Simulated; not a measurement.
`CCN` + CH₃NH₂ → `CNCN` + CH₄  (substitution at a C–C bond)

Isolated molecules relaxed with PBE0-D4/def2-TZVP; ΔE leaves out vibrations. CBS: MP2 limit from def2 TZ/QZ plus the TZ coupled-cluster correction, frozen cores. This one scheme is used for every species. Functionals use def2-TZVPP. B3LYP here is the variant with VWN-RPA as its local correlation; programs differ in this. HSE06 is defined as in plane-wave codes. One conformer a species, not always the lowest.

`CCN`:

Z-matrix (Å, degrees):
```
C
C 1 1.521
H 1 1.094 2 110.9
H 1 1.094 2 111.5 3 120.1
H 1 1.094 2 110.9 3 -119.7
N 2 1.454 1 115.8 3 59.8
H 2 1.095 1 109.6 3 -178.0
H 2 1.095 1 109.6 3 -62.3
H 6 1.013 2 110.3 1 -58.7
H 6 1.013 2 110.3 1 58.7
```

CH₃NH₂:

Cartesian coordinates in Å:
```
C 0.422 0.289 -0.248
N -0.501 -0.710 0.263
H 0.175 1.331 0.004
H 0.472 0.213 -1.336
H 1.425 0.084 0.132
H -1.436 -0.544 -0.087
H -0.555 -0.664 1.272
```

`CNCN`:

Z-matrix (Å, degrees):
```
C
N 1 1.446
H 1 1.093 2 110.0
H 1 1.091 2 109.9 3 117.6
H 1 1.104 2 113.8 3 -120.8
C 2 1.453 1 114.0 3 66.7
H 2 1.012 1 110.1 3 -169.9
N 6 1.440 2 114.7 1 -75.2
H 6 1.094 2 107.1 1 164.3
H 6 1.103 2 112.1 1 47.0
H 8 1.013 6 109.8 2 -48.2
H 8 1.011 6 111.4 2 71.0
```

CH₄:

Cartesian coordinates in Å:
```
C 0.000 0.000 0.000
H -0.960 0.376 -0.353
H 0.236 0.455 0.962
H 0.777 0.251 -0.722
H -0.054 -1.082 0.113
```

```csv
level,ΔE (kcal/mol),difference from CCSD(T)/CBS
LDA (SPW92),-2.4,-2.5
PBE-D4,-1.0,-1.1
revPBE-D4,-1.3,-1.4
BLYP-D4,-1.5,-1.6
r2SCAN-D4,-1.1,-1.2
B97M-V,-0.8,-0.9
PBE0-D4,-0.5,-0.6
B3LYP-D4,-1.0,-1.1
r2SCANh-D4,-0.9,-1.0
r2SCAN0-D4,-0.6,-0.7
HSE06-D4,-0.5,-0.6
BHLYP-D4,-0.6,-0.7
CAM-B3LYP-D4,-1.0,-1.1
ωB97X-V,-0.6,-0.7
ωB97M-V,-0.5,-0.6
B2PLYP,-0.3,-0.4
PBE-QIDH,-0.1,-0.2
PBE,-0.4,-0.5
BLYP,-0.2,-0.3
r2SCAN,-0.9,-1.0
PBE0,0.0,-0.1
r2SCANh,-0.7,-0.8
HSE06,0.0,-0.1
BHLYP,0.1,0.0
CAM-B3LYP,-0.4,-0.5
RPA@PBE/def2-TZVPP,-0.1,-0.2
HF/def2-SVP,-1.0,-1.1
MP2/def2-SVP,-1.9,-2.0
CCSD/def2-SVP,-1.5,-1.6
CCSD(T)/def2-SVP,-1.9,-2.0
HF/def2-TZVPP,0.8,0.7
MP2/def2-TZVPP,-0.5,-0.6
SCS-MP2/def2-TZVPP,-0.1,-0.2
CCSD/def2-TZVPP,0.0,-0.1
CCSD(T)/def2-TZVPP,-0.4,-0.5
HF/def2-QZVPP,1.0,0.9
MP2/def2-QZVPP,-0.1,-0.2
SCS-MP2/def2-QZVPP,0.2,0.1
HF/CBS(def2),1.0,0.9
MP2/CBS(def2),0.0,-0.1
CCSD(T)/CBS,0.1,0
```

Largest T1 diagnostic among the species: 0.009.

In def2-TZVPP, CCSD(T) changes the Hartree–Fock value by −1.2 kcal/mol (the triples alone add −0.4 kcal/mol) and MP2 changes it by −1.3 kcal/mol. The D4 term adds −0.9 kcal/mol with B3LYP and −0.5 kcal/mol with PBE0; it sums over pairs of atoms, weighted by their polarisabilities, and B3LYP, whose exchange is more repulsive, gets the larger term.

CCSD(T)/CBS has its own doubt, a few kJ/mol and more with outer-core shells, so smaller differences from it don't rank the levels.

Wall times of runs on species here (5 to 12 atoms): revPBE-D4/def2-TZVPP single point (4 runs), 0.25 to 3.1 s each; PBE-D4/def2-TZVPP single point (4 runs), 0.3 to 3.9 s each; B3LYP-D4/def2-TZVPP single point (4 runs), 0.4 to 6 s each; wB97X-V/def2-TZVPP single point (4 runs), 0.75 to 11 s each; CCSD(T)/def2-QZVPP single point, 4.8 s; PBE0-D4/def2-TZVP vibrational analysis (4 runs), 1.7 s to 2.9 min each. They ran on 2 threads of Arm Neoverse V1 (where recorded). Some hosts were shared with other jobs. The program was a development build.
